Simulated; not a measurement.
For 1T (CdI2-type) PdTe2, LDA (plane waves, PAW) gives:

- lattice parameter a: 4.009 Å
- c axis length: 5.037 Å
- enthalpy of formation: -0.378 eV/atom

**Question.** What does HSE06 (plane waves, PAW) give for the same quantities?

**Answer.** 
- lattice constant a: 4.062 Å (goes up by 1.3 %)
- lattice parameter c: 5.133 Å (rises by 1.9 %)
- formation enthalpy: -0.410 eV/atom (moves by -0.032 eV/atom)

Changes are worked out from the printed values.

Unless a cell is named, each level is at its own relaxed cell (LDA 23.37, HSE06 24.45 Å³/atom).

Levels without +SOC leave out spin–orbit coupling, which shifts energies and cells of such heavy elements.

Caveats: the cell comes from a level without a dispersion term, which matters for the spacing of layers, chains or molecules (LDA, HSE06). The program's density-functional and Hartree–Fock values are scalar-relativistic unless marked +SOC, with PAW data made under PBE.
